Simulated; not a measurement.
Consider the isomerisation: `O=C=NCF` → `N#COCF`.

Program: an electronic-structure code. Geometries: PBE0-D4/def2-TZVP. ΔE: electronic, gas phase. CCSD(T)/CBS is the MP2 limit (def2-TZVPP, def2-QZVPP) plus CCSD(T) − MP2 in def2-TZVPP, frozen cores. This one scheme is used for every species. DFT in def2-TZVPP. B3LYP here is the variant with VWN-RPA as its local correlation; programs differ in this. Each species was taken in one conformer, which may not be the lowest.

```csv
level,ΔE (kJ/mol)
r2SCAN-D4,133.4
B2PLYP,118.4
r2SCAN,133.4
B3LYP,124.6
MP2/def2-TZVPP,111.0
SCS-MP2/def2-TZVPP,104.6
CCSD/def2-TZVPP,99.2
HF/def2-QZVPP,104.3
```

Q: What does CCSD(T)/CBS give? (Estimate.)

A: the program gave: +106.1 kJ/mol. The listed levels differ from it by 27.3, 12.3, 27.3, 18.5, 4.9, -1.5, -6.9, -1.8 kJ/mol.

Largest T1 diagnostic among the species: 0.015.

From PBE to PBE0 (25 % exact exchange), in def2-TZVPP and without D4, ΔE moves by −5.1 kJ/mol.

CCSD(T)/CBS has its own doubt, a few kJ/mol and more with outer-core shells, so smaller differences from it don't rank the levels.

Wall-clock times of runs on species here (7 atoms): PBE0-D4/def2-TZVPP single point (2 runs), 1.8 to 2.3 s each; PBE0-D4/def2-TZVP vibrational analysis, 89 s. They ran on 2 threads of AMD EPYC 7R13 or Arm Neoverse V1. The hosts were shared, so the times are rough. The program was a development build.
